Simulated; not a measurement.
**Nudged elastic band run: BH6P**

Input:

```yaml
crystal:
  periodic: [false, false, false]
  atoms:
    - { symbol: B, position_ang: [-0.028432, -0.007855, 0.168277] }
    - { symbol: H, position_ang: [0.117368, 0.642016, 1.180119] }
    - { symbol: H, position_ang: [0.92934, -0.183787, -0.533717] }
    - { symbol: H, position_ang: [-1.137891, -0.104875, -0.286079] }
    - { symbol: P, position_ang: [0.031742, -2.571251, 1.040572] }
    - { symbol: H, position_ang: [-0.363861, -2.56195, -0.329269] }
    - { symbol: H, position_ang: [1.424928, -2.521757, 0.727854] }
    - { symbol: H, position_ang: [-0.076194, -1.112939, 1.274543] }
basis:
  gaussian: { orbitals: def2-TZVP }
hamiltonian:
  xc: pbe
neb:
  order_check: false
  images: 9
  f_tol: 0.05
  max_iterations: 60
  final_atoms:
    - { symbol: B, position_ang: [0.17148292, -0.87021252, -0.41104784] }
    - { symbol: H, position_ang: [-0.33522065, 1.3881207, 2.25125222] }
    - { symbol: H, position_ang: [1.15080642, -0.17901252, -0.45218805] }
    - { symbol: H, position_ang: [-0.90745924, -0.42477256, -0.68687577] }
    - { symbol: P, position_ang: [0.28367201, -2.54842936, 0.36324038] }
    - { symbol: H, position_ang: [-0.65122717, -3.37410901, -0.31347525] }
    - { symbol: H, position_ang: [1.51119025, -3.11569076, -0.06704825] }
    - { symbol: H, position_ang: [-0.32624455, 0.70170803, 2.55844256] }
  initial_path:
    images:
      - { positions_ang: [[-0.028432, -0.007855, 0.168277], [0.117368, 0.642016, 1.180119], [0.92934, -0.183787, -0.533717], [-1.137891, -0.104875, -0.286079], [0.031742, -2.571251, 1.040572], [-0.363861, -2.56195, -0.329269], [1.424928, -2.521757, 0.727854], [-0.076194, -1.112939, 1.274543]] }
      - { positions_ang: [[-0.02727949, -0.00868794, 0.12992942], [0.09327893, 0.51861224, 1.2472891], [0.9434789, -0.14892438, -0.55332521], [-1.12241534, -0.09253389, -0.34980791], [0.04808939, -2.47461524, 0.97683453], [-0.42148485, -2.63818181, -0.28630198], [1.43396176, -2.51890562, 0.7245639], [-0.05062931, -1.05916134, 1.35311816]] }
      - { positions_ang: [[-0.02612697, -0.00952088, 0.09158185], [0.06918986, 0.39520847, 1.3144592], [0.9576178, -0.11406176, -0.57293342], [-1.10693968, -0.08019279, -0.41353682], [0.06443679, -2.37797949, 0.91309707], [-0.47910869, -2.71441363, -0.24333497], [1.44299553, -2.51605425, 0.72127379], [-0.02506462, -1.00538368, 1.43169331]] }
      - { positions_ang: [[-0.02497446, -0.01035383, 0.05323427], [0.04510079, 0.27180471, 1.3816293], [0.97175669, -0.07919914, -0.59254163], [-1.09146402, -0.06785168, -0.47726573], [0.08078418, -2.28134373, 0.8493596], [-0.53673254, -2.79064544, -0.20036795], [1.45202929, -2.51320287, 0.71798369], [0.00050007, -0.95160601, 1.51026847]] }
      - { positions_ang: [[-0.02382195, -0.01118677, 0.01488669], [0.02101172, 0.14840095, 1.4487994], [0.98589559, -0.04433653, -0.61214985], [-1.07598836, -0.05551058, -0.54099464], [0.09713157, -2.18470798, 0.78562213], [-0.59435639, -2.86687726, -0.15740094], [1.46106305, -2.5103515, 0.71469358], [0.02606475, -0.89782835, 1.58884363]] }
      - { positions_ang: [[-0.02266944, -0.01201971, -0.02346089], [-0.00307735, 0.02499719, 1.5159695], [1.00003449, -0.00947391, -0.63175806], [-1.06051271, -0.04316947, -0.60472356], [0.11347897, -2.08807222, 0.72188467], [-0.65198023, -2.94310907, -0.11443392], [1.47009682, -2.50750012, 0.71140348], [0.05162944, -0.84405069, 1.66741878]] }
      - { positions_ang: [[0.01616104, -0.18365827, -0.10097828], [-0.06950601, 0.29762189, 1.66302604], [1.03018888, -0.04338163, -0.59584406], [-1.02990201, -0.11949009, -0.621154], [0.14751758, -2.18014365, 0.65015581], [-0.65182962, -3.02930906, -0.15424219], [1.4783155, -2.62913825, 0.55571313], [-0.02394536, -0.53489895, 1.84562354]] }
      - { positions_ang: [[0.05499151, -0.35529683, -0.17849567], [-0.13593467, 0.57024659, 1.81008259], [1.06034326, -0.07728935, -0.55993005], [-0.99929132, -0.19581071, -0.63758444], [0.18155618, -2.27221508, 0.57842695], [-0.65167901, -3.11550904, -0.19405045], [1.48653419, -2.75077638, 0.40002279], [-0.09952015, -0.2257472, 2.0238283]] }
      - { positions_ang: [[0.09382198, -0.5269354, -0.25601306], [-0.20236333, 0.8428713, 1.95713913], [1.09049765, -0.11119707, -0.52401605], [-0.96868063, -0.27213133, -0.65401489], [0.21559479, -2.36428651, 0.50669809], [-0.65152839, -3.20170903, -0.23385872], [1.49475288, -2.8724145, 0.24433244], [-0.17509495, 0.08340454, 2.20203305]] }
      - { positions_ang: [[0.13265245, -0.69857396, -0.33353045], [-0.26879199, 1.115496, 2.10419568], [1.12065203, -0.1451048, -0.48810205], [-0.93806993, -0.34845194, -0.67044533], [0.2496334, -2.45635793, 0.43496924], [-0.65137778, -3.28790902, -0.27366698], [1.50297156, -2.99405263, 0.08864209], [-0.25066975, 0.39255628, 2.38023781]] }
      - { positions_ang: [[0.17148292, -0.87021252, -0.41104784], [-0.33522065, 1.3881207, 2.25125222], [1.15080642, -0.17901252, -0.45218805], [-0.90745924, -0.42477256, -0.68687577], [0.28367201, -2.54842936, 0.36324038], [-0.65122717, -3.37410901, -0.31347525], [1.51119025, -3.11569076, -0.06704825], [-0.32624455, 0.70170803, 2.55844256]] }
```

Command:

```bash
$ dft run input.yaml --threads 2 --pin off --max-ram 3072MiB --backend cpu --events-out ev --progress --plain --runs-dir out
```

Output, in part (warnings, iteration lines, the closing report on the highest movable image, with atoms numbered from 0):

```
NEB end point (image 0): max|allowed force component| = 2.516e-2 eV/Å (the criterion of neb.relax_end_points is 1.000e-2)
NEB end point (image 10): max|allowed force component| = 5.452e-3 eV/Å (the criterion of neb.relax_end_points is 1.000e-2)
NEB iter   1: max|band force component| = 4.158e0 eV/Å  barrier→ = 2.3797 eV  barrier← = 2.4488 eV  Δτ_max = 0.1927 Å  (293 SCF iters)
NEB iter   2: max|band force component| = 1.993e0 eV/Å  barrier→ = 1.3958 eV  barrier← = 1.4649 eV  Δτ_max = 0.2000 Å  (266 SCF iters)
NEB iter   3: max|band force component| = 2.837e0 eV/Å  barrier→ = 0.8734 eV  barrier← = 0.9425 eV  Δτ_max = 0.1001 Å  (267 SCF iters)
NEB iter   4: max|band force component| = 2.057e0 eV/Å  barrier→ = 0.6166 eV  barrier← = 0.6857 eV  Δτ_max = 0.2000 Å  (253 SCF iters)
NEB iter   5: max|band force component| = 9.415e-1 eV/Å  barrier→ = 0.3963 eV  barrier← = 0.4654 eV  Δτ_max = 0.2000 Å  (264 SCF iters)
NEB iter   6: max|band force component| = 2.692e0 eV/Å  barrier→ = 0.3049 eV  barrier← = 0.3740 eV  Δτ_max = 0.0996 Å  (251 SCF iters)
NEB iter   7: max|band force component| = 9.461e-1 eV/Å  barrier→ = 0.1909 eV  barrier← = 0.2600 eV  Δτ_max = 0.1349 Å  (249 SCF iters)
NEB iter   8: max|band force component| = 7.505e-1 eV/Å  barrier→ = 0.1492 eV  barrier← = 0.2183 eV  Δτ_max = 0.1035 Å  (256 SCF iters)
NEB iter   9: max|band force component| = 3.915e-1 eV/Å  barrier→ = 0.1450 eV  barrier← = 0.2141 eV  CI = image 2  Δτ_max = 0.1837 Å  (252 SCF iters)
NEB iter  10: max|band force component| = 7.803e-1 eV/Å  barrier→ = 0.2124 eV  barrier← = 0.2815 eV  CI = image 2  Δτ_max = 0.0912 Å  (243 SCF iters)
NEB iter  11: max|band force component| = 3.191e-1 eV/Å  barrier→ = 0.1956 eV  barrier← = 0.2647 eV  CI = image 2  Δτ_max = 0.0368 Å  (244 SCF iters)
NEB iter  12: max|band force component| = 1.121e-1 eV/Å  barrier→ = 0.1904 eV  barrier← = 0.2595 eV  CI = image 2  Δτ_max = 0.1391 Å  (243 SCF iters)
NEB iter  13: max|band force component| = 7.492e-1 eV/Å  barrier→ = 0.1871 eV  barrier← = 0.2562 eV  CI = image 2  Δτ_max = 0.0691 Å  (248 SCF iters)
NEB iter  14: max|band force component| = 3.089e-1 eV/Å  barrier→ = 0.1812 eV  barrier← = 0.2503 eV  CI = image 2  Δτ_max = 0.1007 Å  (241 SCF iters)
NEB iter  15: max|band force component| = 1.368e-1 eV/Å  barrier→ = 0.1751 eV  barrier← = 0.2442 eV  CI = image 2  Δτ_max = 0.0880 Å  (246 SCF iters)
NEB iter  16: max|band force component| = 1.334e-1 eV/Å  barrier→ = 0.1716 eV  barrier← = 0.2407 eV  CI = image 2  Δτ_max = 0.1377 Å  (256 SCF iters)
NEB iter  17: max|band force component| = 3.162e-1 eV/Å  barrier→ = 0.1701 eV  barrier← = 0.2392 eV  CI = image 2  Δτ_max = 0.0693 Å  (253 SCF iters)
NEB iter  18: max|band force component| = 3.818e-1 eV/Å  barrier→ = 0.1700 eV  barrier← = 0.2391 eV  CI = image 2  Δτ_max = 0.0346 Å  (255 SCF iters)
NEB iter  19: max|band force component| = 1.873e-1 eV/Å  barrier→ = 0.1693 eV  barrier← = 0.2384 eV  CI = image 2  Δτ_max = 0.0687 Å  (258 SCF iters)
NEB iter  20: max|band force component| = 1.622e-1 eV/Å  barrier→ = 0.1693 eV  barrier← = 0.2384 eV  CI = image 2  Δτ_max = 0.0687 Å  (241 SCF iters)
NEB iter  21: max|band force component| = 1.140e-1 eV/Å  barrier→ = 0.1693 eV  barrier← = 0.2384 eV  CI = image 2  Δτ_max = 0.0687 Å  (242 SCF iters)
NEB iter  22: max|band force component| = 1.568e-1 eV/Å  barrier→ = 0.1693 eV  barrier← = 0.2384 eV  CI = image 2  Δτ_max = 0.0344 Å  (228 SCF iters)
NEB iter  23: max|band force component| = 9.885e-2 eV/Å  barrier→ = 0.1693 eV  barrier← = 0.2384 eV  CI = image 2  Δτ_max = 0.0343 Å  (231 SCF iters)
NEB iter  24: max|band force component| = 4.522e-2 eV/Å  barrier→ = 0.1693 eV  barrier← = 0.2384 eV  CI = image 2  Δτ_max = 0.0000 Å  (476 SCF iters)
Total energy: -10055.65520524 eV, -369.5385128245 hartree
Atom 0 at    -0.071338    -0.280390     0.188721 Å, force    -0.000894    -0.000203    -0.000366 eV/Å
Atom 1 at     0.123940     0.485065     1.162465 Å, force     0.000201     0.000442    -0.000114 eV/Å
Atom 2 at     0.805796    -0.152202    -0.612393 Å, force     0.000452     0.000039     0.000483 eV/Å
Atom 3 at    -1.248773    -0.192474    -0.030855 Å, force    -0.000043     0.000119     0.000325 eV/Å
Atom 4 at    -0.139919    -2.358261     0.818931 Å, force    -0.000098    -0.000316    -0.000455 eV/Å
Atom 5 at    -0.087068    -2.602025    -0.586216 Å, force     0.000104    -0.000199     0.000223 eV/Å
Atom 6 at     1.265201    -2.608671     0.959378 Å, force     0.000024    -0.000040    -0.000003 eV/Å
Atom 7 at     0.249161    -0.713441     1.342270 Å, force     0.000254     0.000157    -0.000093 eV/Å
Dipole moment:     0.135735    -0.122301     0.127328 e Å
```

The run converged. The profile has 3 maxima (images 2, 5, 7) with wells between them (images 4, 6): this band takes more than one step, which may be the mechanism or a detour left from its start path. A structure lower than the last end lies on the path between it and the top, so the climb from that side starts below the end, which may itself be a saddle point or a shallow side well. A vibrational analysis at the climbing image gives one clearly imaginary mode, 631i cm⁻¹: a first-order saddle point. The orbitals stay closed-shell, which can raise the energy where a bond breaks towards radicals; this wasn't checked here.

Final band (atoms are numbered from 1 in the order of the input):

| image | path coordinate (Å) | energy (kJ/mol) | B1–H2 (Å) | P5–H8 (Å) | B1–P5 (Å) |
| --- | --- | --- | --- | --- | --- |
| 0 | 0.00 | 0.0 | 1.21 | 1.48 | 2.71 |
| 1 | 0.55 | 1.8 | 1.21 | 1.51 | 2.57 |
| 2 | 1.11 | 16.3 | 1.25 | 1.77 | 2.17 |
| 3 | 1.79 | -5.4 | 1.37 | 2.33 | 1.99 |
| 4 | 2.47 | -8.1 | 1.36 | 2.55 | 1.97 |
| 5 | 3.16 | -3.3 | 1.40 | 2.30 | 2.00 |
| 6 | 3.84 | -5.0 | 1.38 | 2.44 | 1.98 |
| 7 | 4.52 | 4.7 | 1.90 | 2.94 | 1.92 |
| 8 | 5.20 | -2.4 | 2.51 | 3.37 | 1.87 |
| 9 | 5.88 | -6.1 | 3.04 | 3.80 | 1.85 |
| 10 | 6.57 | -6.7 | 3.53 | 3.97 | 1.85 |

Run time: 3.8 min on 2 threads of Arm Neoverse V1, with other jobs on the host, peak memory 0.15 GiB.
